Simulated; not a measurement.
**C₄H₆FN: an energy map over two coordinates**

Aim: map the energy of C4H6FN, SMILES C=C=C(F)CN over two coordinates, and find its wells, ridges and stiffness.

Computed with an electronic-structure code. Level: RKS PBE0-D4/def2-SVP.

### 1 Starting geometry

SMILES `C=C=C(F)CN`, 12 atoms, charge 0, spin multiplicity 1.

Atoms are counted from 1 here; the program's logs count them from 0.

Bond lengths: C1–C2 1.316 Å, C1–H7 1.106 Å, C1–H8 1.107 Å, C2–C3 1.324 Å, C3–F4 1.356 Å, C3–C5 1.505 Å, C5–N6 1.460 Å, C5–H9 1.114 Å, C5–H10 1.119 Å, N6–H11 1.028 Å, N6–H12 1.027 Å. Angles: C2–C1–H7 121.7°, C2–C1–H8 121.8°, H7–C1–H8 116.5°, C1–C2–C3 177.8°, C2–C3–F4 120.7°, C2–C3–C5 125.4°, F4–C3–C5 113.8°, C3–C5–N6 110.9°, C3–C5–H9 107.2°, C3–C5–H10 107.5°, N6–C5–H9 108.1°, N6–C5–H10 116.3°, H9–C5–H10 106.5°, C5–N6–H11 109.7°, C5–N6–H12 110.0°, H11–N6–H12 106.5°.

Coordinates:

```xyz
12

C     0.42962   -2.24467   -1.18745
C    -0.17577   -1.20141   -0.65995
C    -0.74676   -0.14971   -0.09404
F    -2.00750    0.21876   -0.42955
C    -0.10081    0.74985    0.92556
N     0.07097    2.09987    0.39584
H     1.02376   -2.16429   -2.11682
H     0.35917   -3.25109   -0.73262
H    -0.79048    0.80654    1.79830
H     0.82648    0.23703    1.28620
H     0.82858    2.10659   -0.29887
H     0.35975    2.73743    1.14740
```

This geometry comes from a loose relaxation at PBE in a small basis, which is not shown.

### 2 Relaxing the molecule

Input file input.yaml:

```yaml
crystal:
  periodic: [false, false, false]
  atoms:
    - { symbol: C, position_ang: [0.42962, -2.244675, -1.18745] }
    - { symbol: C, position_ang: [-0.175765, -1.201408, -0.659947] }
    - { symbol: C, position_ang: [-0.74676, -0.149707, -0.094041] }
    - { symbol: F, position_ang: [-2.007503, 0.218755, -0.429546] }
    - { symbol: C, position_ang: [-0.100811, 0.749853, 0.925561] }
    - { symbol: "N", position_ang: [0.07097, 2.099875, 0.395839] }
    - { symbol: H, position_ang: [1.023758, -2.164292, -2.116819] }
    - { symbol: H, position_ang: [0.359166, -3.251095, -0.732623] }
    - { symbol: H, position_ang: [-0.790482, 0.806543, 1.798299] }
    - { symbol: H, position_ang: [0.826479, 0.237034, 1.286196] }
    - { symbol: H, position_ang: [0.82858, 2.106591, -0.298871] }
    - { symbol: H, position_ang: [0.359748, 2.737427, 1.147402] }
basis:
  gaussian: { orbitals: def2-SVP }
hamiltonian:
  xc: pbe0
  dispersion: d4
output:
  forces: true
relax:
  f_tol: 0.003
  max_steps: 120
```

Run with:

```
> dft run input.yaml --threads 1 --pin off --max-ram 2560MiB --backend cpu --events-out ev --progress --plain --runs-dir out
```

Standard output:

```text
Warning: RAYON_NUM_THREADS=1 ignored (pool sized by the plan → 1); use --threads N
The last accepted step is kept in <dir> (removed where the run ends without a failure and the disk answers)
Engine: dft, aarch64-unknown-linux-gnu
Functional definition: PBE0
  parameter a = 0.25
  parameter kappa = 0.804
  parameter beta = 0.06672455060314922
  exchange = (1 - a)*pbe_x(kappa = kappa, mu = beta*pi^2/3) + a*exact_x
  correlation = pbe_c(beta = beta)
1297 factors; integrals over basis functions are off by at most 3.1e-4 eV
mean field evaluation 1: about -8428.4194 eV, gradient 5.2e1 eV
mean field evaluation 2: about -8427.2003 eV, gradient 5.7e1 eV
mean field evaluation 4: about -8434.6126 eV, gradient 2.4e0 eV
mean field evaluation 8: about -8434.6732 eV, gradient 7.2e-2 eV
mean field evaluation 16: about -8434.6733 eV, gradient 8.5e-6 eV
mean field -8434.67325506 eV, -309.9685248964 hartree, gradient 8.6e-6 eV, S^2 0.000000; 0 other end points of the search recorded, 0 dependent functions left out
the calculation of the forces begins
reference -8434.67328170 eV, -309.9685258756 hartree; 23, 23 occupied and 91, 91 virtual orbitals, 1297 factors
relax step   1: F+E_penalty+E_count = -8434.85151199 eV  Δ(F+E_penalty+E_count) = +0.000e0 eV  max|allowed force component| = 6.660e-1 eV/Å  Δτ_max = 0.0000 Å  (29 SCF iters, accepted)
these checks for a lower state are left out or cut short: starts, cluster_reference, orbital_swaps, neighbouring_geometries, increment
1297 factors; integrals over basis functions are off by at most 3.0e-4 eV
mean field -8434.69369193 eV, -309.9692759377 hartree, gradient 9.9e-6 eV, S^2 0.000000; 0 other end points of the search recorded, 0 dependent functions left out
the calculation of the forces begins
reference -8434.69371845 eV, -309.9692769122 hartree; 23, 23 occupied and 91, 91 virtual orbitals, 1297 factors
relax step   2: F+E_penalty+E_count = -8434.87280610 eV  Δ(F+E_penalty+E_count) = -2.129e-2 eV  max|allowed force component| = 2.768e-1 eV/Å  Δτ_max = 0.0402 Å  (32 SCF iters, accepted)
these checks for a lower state are left out or cut short: starts, cluster_reference, orbital_swaps, neighbouring_geometries, increment
1297 factors; integrals over basis functions are off by at most 2.8e-4 eV
mean field -8434.68748463 eV, -309.9690478236 hartree, gradient 1.0e-5 eV, S^2 0.000000; 0 other end points of the search recorded, 0 dependent functions left out
the calculation of the forces begins
reference -8434.68751106 eV, -309.9690487949 hartree; 23, 23 occupied and 91, 91 virtual orbitals, 1297 factors
relax step   3: F+E_penalty+E_count = -8434.86723141 eV  Δ(F+E_penalty+E_count) = +5.575e-3 eV  max|allowed force component| = 4.976e-1 eV/Å  Δτ_max = 0.0561 Å  (31 SCF iters, rejected (line search))
these checks for a lower state are left out or cut short: starts, cluster_reference, orbital_swaps, neighbouring_geometries, increment
1297 factors; integrals over basis functions are off by at most 2.9e-4 eV
mean field evaluation 32: about -8434.6469 eV, gradient 1.3e0 eV
mean field -8434.69982797 eV, -309.9695014331 hartree, gradient 9.7e-6 eV, S^2 0.000000; 0 other end points of the search recorded, 0 dependent functions left out
the calculation of the forces begins
reference -8434.69985445 eV, -309.9695024063 hartree; 23, 23 occupied and 91, 91 virtual orbitals, 1297 factors
relax step   4: F+E_penalty+E_count = -8434.87918226 eV  Δ(F+E_penalty+E_count) = -6.376e-3 eV  max|allowed force component| = 1.635e-1 eV/Å  Δτ_max = 0.0269 Å  (32 SCF iters, accepted)
these checks for a lower state are left out or cut short: starts, cluster_reference, orbital_swaps, neighbouring_geometries, increment
1297 factors; integrals over basis functions are off by at most 2.9e-4 eV
mean field -8434.70039674 eV, -309.9695223350 hartree, gradient 1.3e-5 eV, S^2 0.000000; 0 other end points of the search recorded, 0 dependent functions left out
the calculation of the forces begins
reference -8434.70042322 eV, -309.9695233082 hartree; 23, 23 occupied and 91, 91 virtual orbitals, 1297 factors
relax step   5: F+E_penalty+E_count = -8434.87968979 eV  Δ(F+E_penalty+E_count) = -5.075e-4 eV  max|allowed force component| = 6.835e-2 eV/Å  Δτ_max = 0.0033 Å  (26 SCF iters, accepted)
these checks for a lower state are left out or cut short: starts, cluster_reference, orbital_swaps, neighbouring_geometries, increment
1297 factors; integrals over basis functions are off by at most 2.9e-4 eV
mean field -8434.70072157 eV, -309.9695342724 hartree, gradient 1.9e-5 eV, S^2 0.000000; 0 other end points of the search recorded, 0 dependent functions left out
the calculation of the forces begins
reference -8434.70074804 eV, -309.9695352450 hartree; 23, 23 occupied and 91, 91 virtual orbitals, 1297 factors
relax step   6: F+E_penalty+E_count = -8434.88006580 eV  Δ(F+E_penalty+E_count) = -3.760e-4 eV  max|allowed force component| = 3.392e-2 eV/Å  Δτ_max = 0.0045 Å  (25 SCF iters, accepted)
these checks for a lower state are left out or cut short: starts, cluster_reference, orbital_swaps, neighbouring_geometries, increment
1297 factors; integrals over basis functions are off by at most 2.9e-4 eV
mean field -8434.70083277 eV, -309.9695383587 hartree, gradient 1.8e-5 eV, S^2 0.000000; 0 other end points of the search recorded, 0 dependent functions left out
the calculation of the forces begins
reference -8434.70085924 eV, -309.9695393315 hartree; 23, 23 occupied and 91, 91 virtual orbitals, 1297 factors
relax step   7: F+E_penalty+E_count = -8434.88014004 eV  Δ(F+E_penalty+E_count) = -7.424e-5 eV  max|allowed force component| = 4.583e-2 eV/Å  Δτ_max = 0.0096 Å  (24 SCF iters, accepted)
these checks for a lower state are left out or cut short: starts, cluster_reference, orbital_swaps, neighbouring_geometries, increment
1297 factors; integrals over basis functions are off by at most 2.9e-4 eV
mean field -8434.70102117 eV, -309.9695452824 hartree, gradient 1.1e-5 eV, S^2 0.000000; 0 other end points of the search recorded, 0 dependent functions left out
the calculation of the forces begins
reference -8434.70104765 eV, -309.9695462553 hartree; 23, 23 occupied and 91, 91 virtual orbitals, 1297 factors
relax step   8: F+E_penalty+E_count = -8434.88031338 eV  Δ(F+E_penalty+E_count) = -1.733e-4 eV  max|allowed force component| = 3.346e-2 eV/Å  Δτ_max = 0.0098 Å  (25 SCF iters, accepted)
these checks for a lower state are left out or cut short: starts, cluster_reference, orbital_swaps, neighbouring_geometries, increment
1297 factors; integrals over basis functions are off by at most 2.9e-4 eV
mean field evaluation 64: about -8434.7004 eV, gradient 4.4e-1 eV
mean field -8434.70110513 eV, -309.9695483676 hartree, gradient 1.2e-5 eV, S^2 0.000000; 0 other end points of the search recorded, 0 dependent functions left out
the calculation of the forces begins
reference -8434.70113160 eV, -309.9695493405 hartree; 23, 23 occupied and 91, 91 virtual orbitals, 1297 factors
relax step   9: F+E_penalty+E_count = -8434.88042296 eV  Δ(F+E_penalty+E_count) = -1.096e-4 eV  max|allowed force component| = 1.139e-2 eV/Å  Δτ_max = 0.0085 Å  (25 SCF iters, accepted)
these checks for a lower state are left out or cut short: starts, cluster_reference, orbital_swaps, neighbouring_geometries, increment
1297 factors; integrals over basis functions are off by at most 2.9e-4 eV
mean field -8434.70112801 eV, -309.9695492086 hartree, gradient 1.0e-5 eV, S^2 0.000000; 0 other end points of the search recorded, 0 dependent functions left out
the calculation of the forces begins
reference -8434.70115449 eV, -309.9695501816 hartree; 23, 23 occupied and 91, 91 virtual orbitals, 1297 factors
relax step  10: F+E_penalty+E_count = -8434.88044432 eV  Δ(F+E_penalty+E_count) = -2.135e-5 eV  max|allowed force component| = 1.214e-2 eV/Å  Δτ_max = 0.0033 Å  (24 SCF iters, accepted)
these checks for a lower state are left out or cut short: starts, cluster_reference, orbital_swaps, neighbouring_geometries, increment
1297 factors; integrals over basis functions are off by at most 2.9e-4 eV
mean field -8434.70112449 eV, -309.9695490793 hartree, gradient 9.7e-6 eV, S^2 0.000000; 0 other end points of the search recorded, 0 dependent functions left out
the calculation of the forces begins
reference -8434.70115098 eV, -309.9695500529 hartree; 23, 23 occupied and 91, 91 virtual orbitals, 1297 factors
relax step  11: F+E_penalty+E_count = -8434.88042176 eV  Δ(F+E_penalty+E_count) = +2.255e-5 eV  max|allowed force component| = 2.246e-2 eV/Å  Δτ_max = 0.0123 Å  (33 SCF iters, rejected (line search))
these checks for a lower state are left out or cut short: starts, cluster_reference, orbital_swaps, neighbouring_geometries, increment
1297 factors; integrals over basis functions are off by at most 2.9e-4 eV
mean field -8434.70114498 eV, -309.9695498321 hartree, gradient 1.8e-5 eV, S^2 0.000000; 0 other end points of the search recorded, 0 dependent functions left out
the calculation of the forces begins
reference -8434.70117146 eV, -309.9695508054 hartree; 23, 23 occupied and 91, 91 virtual orbitals, 1297 factors
relax step  12: F+E_penalty+E_count = -8434.88044840 eV  Δ(F+E_penalty+E_count) = -4.083e-6 eV  max|allowed force component| = 2.178e-2 eV/Å  Δτ_max = 0.0060 Å  (24 SCF iters, accepted)
these checks for a lower state are left out or cut short: starts, cluster_reference, orbital_swaps, neighbouring_geometries, increment
1297 factors; integrals over basis functions are off by at most 2.9e-4 eV
mean field -8434.70117229 eV, -309.9695508359 hartree, gradient 9.2e-6 eV, S^2 0.000000; 0 other end points of the search recorded, 0 dependent functions left out
the calculation of the forces begins
reference -8434.70119878 eV, -309.9695518093 hartree; 23, 23 occupied and 91, 91 virtual orbitals, 1297 factors
relax step  13: F+E_penalty+E_count = -8434.88044454 eV  Δ(F+E_penalty+E_count) = +3.856e-6 eV  max|allowed force component| = 1.978e-2 eV/Å  Δτ_max = 0.0048 Å  (23 SCF iters, rejected (line search))
these checks for a lower state are left out or cut short: starts, cluster_reference, orbital_swaps, neighbouring_geometries, increment
1297 factors; integrals over basis functions are off by at most 2.9e-4 eV
mean field evaluation 96: about -8434.7012 eV, gradient 4.5e-5 eV
mean field -8434.70117344 eV, -309.9695508780 hartree, gradient 5.9e-5 eV, S^2 0.000000; 0 other end points of the search recorded, 0 dependent functions left out
the calculation of the forces begins
reference -8434.70119992 eV, -309.9695518513 hartree; 23, 23 occupied and 91, 91 virtual orbitals, 1297 factors
relax step  14: F+E_penalty+E_count = -8434.88048545 eV  Δ(F+E_penalty+E_count) = -3.705e-5 eV  max|allowed force component| = 5.132e-3 eV/Å  Δτ_max = 0.0023 Å  (20 SCF iters, accepted)
these checks for a lower state are left out or cut short: starts, cluster_reference, orbital_swaps, neighbouring_geometries, increment
1297 factors; integrals over basis functions are off by at most 2.9e-4 eV
mean field -8434.70120242 eV, -309.9695519429 hartree, gradient 2.2e-5 eV, S^2 0.000000; 0 other end points of the search recorded, 0 dependent functions left out
the calculation of the forces begins
reference -8434.70122890 eV, -309.9695529164 hartree; 23, 23 occupied and 91, 91 virtual orbitals, 1297 factors
relax step  15: F+E_penalty+E_count = -8434.88049573 eV  Δ(F+E_penalty+E_count) = -1.028e-5 eV  max|allowed force component| = 6.316e-3 eV/Å  Δτ_max = 0.0058 Å  (23 SCF iters, accepted)
these checks for a lower state are left out or cut short: starts, cluster_reference, orbital_swaps, neighbouring_geometries, increment
1297 factors; integrals over basis functions are off by at most 2.7e-4 eV
mean field -8434.65108521 eV, -309.9677101697 hartree, gradient 9.5e-6 eV, S^2 0.000000; 0 other end points of the search recorded, 0 dependent functions left out
the calculation of the forces begins
reference -8434.65111152 eV, -309.9677111365 hartree; 23, 23 occupied and 91, 91 virtual orbitals, 1297 factors
relax step  16: F+E_penalty+E_count = -8434.83130032 eV  Δ(F+E_penalty+E_count) = +4.920e-2 eV  max|allowed force component| = 1.072e0 eV/Å  Δτ_max = 0.0397 Å  (32 SCF iters, rejected (line search))
these checks for a lower state are left out or cut short: starts, cluster_reference, orbital_swaps, neighbouring_geometries, increment
1297 factors; integrals over basis functions are off by at most 2.9e-4 eV
mean field -8434.70118224 eV, -309.9695512015 hartree, gradient 1.2e-5 eV, S^2 0.000000; 0 other end points of the search recorded, 0 dependent functions left out
the calculation of the forces begins
reference -8434.70120873 eV, -309.9695521750 hartree; 23, 23 occupied and 91, 91 virtual orbitals, 1297 factors
relax step  17: F+E_penalty+E_count = -8434.88047775 eV  Δ(F+E_penalty+E_count) = +1.798e-5 eV  max|allowed force component| = 1.206e-2 eV/Å  Δτ_max = 0.0041 Å  (23 SCF iters, rejected (line search))
these checks for a lower state are left out or cut short: starts, cluster_reference, orbital_swaps, neighbouring_geometries, increment
1297 factors; integrals over basis functions are off by at most 2.9e-4 eV
mean field -8434.70120426 eV, -309.9695520107 hartree, gradient 4.9e-5 eV, S^2 0.000000; 0 other end points of the search recorded, 0 dependent functions left out
the calculation of the forces begins
reference -8434.70123075 eV, -309.9695529841 hartree; 23, 23 occupied and 91, 91 virtual orbitals, 1297 factors
relax step  18: F+E_penalty+E_count = -8434.88049968 eV  Δ(F+E_penalty+E_count) = -3.950e-6 eV  max|allowed force component| = 1.217e-3 eV/Å  Δτ_max = 0.0016 Å  (21 SCF iters, accepted)
1297 factors; integrals over basis functions are off by at most 2.9e-4 eV
mean field evaluation 128: about -8434.6536 eV, gradient 2.0e-1 eV
mean field -8434.70120426 eV, -309.9695520107 hartree, gradient 4.9e-5 eV, S^2 0.000000; 1 other end points of the search recorded, 0 dependent functions left out
the calculation of the forces begins
reference -8434.70123075 eV, -309.9695529841 hartree; 23, 23 occupied and 91, 91 virtual orbitals, 1297 factors
Total energy: -8434.88052617 eV, -309.9761419693 hartree
Atom 0 at     0.418252    -2.242855    -1.175368 Å, force    -0.000500     0.000287     0.000877 eV/Å
Atom 1 at    -0.169904    -1.196227    -0.657873 Å, force     0.000333     0.000673    -0.000484 eV/Å
Atom 2 at    -0.730443    -0.143595    -0.106929 Å, force     0.000105    -0.001217    -0.000323 eV/Å
Atom 3 at    -1.970114     0.230398    -0.447054 Å, force    -0.000573     0.000238     0.000535 eV/Å
Atom 4 at    -0.088660     0.742321     0.914441 Å, force    -0.000011     0.000205    -0.000607 eV/Å
Atom 5 at     0.065256     2.089900     0.410117 Å, force     0.001054     0.000589    -0.000092 eV/Å
Atom 6 at     1.015445    -2.171207    -2.092518 Å, force     0.000609    -0.000081    -0.000441 eV/Å
Atom 7 at     0.330876    -3.235332    -0.716662 Å, force    -0.000229    -0.000203     0.000120 eV/Å
Atom 8 at    -0.765165     0.775069     1.786671 Å, force    -0.000119     0.000003    -0.000131 eV/Å
Atom 9 at     0.841534     0.242472     1.252513 Å, force     0.000254    -0.000295     0.000222 eV/Å
Atom 10 at     0.801842     2.127410    -0.291137 Å, force    -0.000467    -0.000115    -0.000035 eV/Å
Atom 11 at     0.328080     2.726548     1.157800 Å, force    -0.000456    -0.000084     0.000358 eV/Å
Dipole moment:     0.540636    -0.055208     0.215450 e Å
```

Wall time 98 s (1 thread of Arm Neoverse V2, shared host); peak memory 0.26 GiB.

Relaxation path: (the energy doesn't fall at every step)

```
step  energy from step 1 (eV)  largest force component (eV/Å)
   1                   0.0000                          0.6660
   2                  -0.0213                          0.2768
   3                  -0.0157                          0.4976
   4                  -0.0277                          0.1635
   5                  -0.0282                          0.0683
   6                  -0.0286                          0.0339
   7                  -0.0286                          0.0458
   8                  -0.0288                          0.0335
   9                  -0.0289                          0.0114
  10                  -0.0289                          0.0121
  11                  -0.0289                          0.0225
  12                  -0.0289                          0.0218
  13                  -0.0289                          0.0198
  14                  -0.0290                          0.0051
  15                  -0.0290                          0.0063
  16                   0.0202                          1.0719
  17                  -0.0290                          0.0121
  18                  -0.0290                          0.0012
```

Close pairs (by a distance rule), those that changed most:

```
  bond  before (Å)  after (Å)  change (Å)
 C3–F4       1.356      1.339      -0.017
 C5–N6       1.460      1.447      -0.013
C5–H10       1.119      1.109      -0.011
N6–H12       1.027      1.017      -0.010
N6–H11       1.028      1.018      -0.010
 C2–C3       1.324      1.314      -0.010
 C1–H8       1.107      1.097      -0.010
 C5–H9       1.114      1.104      -0.009
```

### 3 Plan of the scan

First coordinate, angle C1–C2–C3 (carried through 180): 9 values from 140 to 220 °. Second coordinate, change of the bonds C2–C1, C2–C3, all alike: 9 values from −0.144 to 0.223 Å.

Nothing else is relaxed (all other coordinates rigid). Energies count from the relaxed molecule at the same level. Points are written as (first, second).

Below, 3 of the grid's runs; all are launched alike.

(Part 1 of 2 ends here.)
